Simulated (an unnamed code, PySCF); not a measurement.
Wanted: the gas-phase enthalpy of formation of CC1CCCC1 at 298 K. Reaction (SMILES): CC1CCCC1 + 6 C (CH4) -> 6 CC (C2H6); bond separation energy.

Structures are relaxed separately at B3LYP-D3(BJ)/def2-TZVP in the unnamed code, one conformer each, not searched for the lowest. Valence correlation only, unless marked. Open shells are spin-unrestricted. Spin-orbit coupling is left out. No relativistic terms. Basis-set limits of correlation are two-point, X^-3; Hartree-Fock from the larger set. [CCSD(T)-MP2]/basis is that difference in the basis named. Thermal terms are rigid-rotor harmonic-oscillator values from B3LYP-D3(BJ) frequencies (unnamed code or PySCF) at 298.15 K and 1 atm. 1 Eh = 627.5095 kcal/mol. PBE is always shown; the other two functionals were drawn at random. The atomisation route leaves out scalar relativity and anharmonic zero-point terms, the atoms' spin-orbit terms, and in the frozen-core level the core correlation. Atomic data: G2/97 table in ASE.

Tabulated enthalpies of formation of the partners: C (CH4) -17.8 kcal/mol, ATcT 1.112; CC (C2H6) -20.0 kcal/mol, ATcT 1.112. G2/97 and CRC values are older and not checked against later work.

```
level                                                       computed ΔH of the reaction (kcal/mol)  ΔHf by atomisation and measured atoms (kcal/mol)
----------------------------------------------------------  --------------------------------------  ------------------------------------------------
PBE/def2-TZVPD (unnamed code)                                                                        7.1                                             -46.2
r2SCAN-D4/def2-TZVPD (unnamed code + dftd4)                                                          9.9                                             -25.1
wB97M-V/def2-TZVPD (unnamed code)                                                                   10.0                                             -25.5
RI-MP2/CBS(cc-pVTZ,cc-pVQZ)+[CCSD(T)-MP2]/cc-pVTZ (unnamed code)                                    10.9                                             -23.3
```

### Question
Derive ΔHf from the reaction at each level, and compare how far the levels part by the two routes.

### Answer

The partners sum to -13.2 kcal/mol (products minus other reactants), so ΔHf = (-13.2 - ΔH):
- PBE/def2-TZVPD: -20.3; errors +5.1 by the reaction, -20.8 by atomisation
- r2SCAN-D4/def2-TZVPD: -23.1; errors +2.3 by the reaction, +0.3 by atomisation
- wB97M-V/def2-TZVPD: -23.2; errors +2.2 by the reaction, -0.1 by atomisation
- RI-MP2/CBS(cc-pVTZ,cc-pVQZ)+[CCSD(T)-MP2]/cc-pVTZ: -24.1; errors +1.3 by the reaction, +2.1 by atomisation
All levels span 3.8 kcal/mol by the reaction and 22.9 by atomisation; without PBE they span 1.0 and 2.2. The errors are against the measured -25.4 kcal/mol (CRC Handbook).
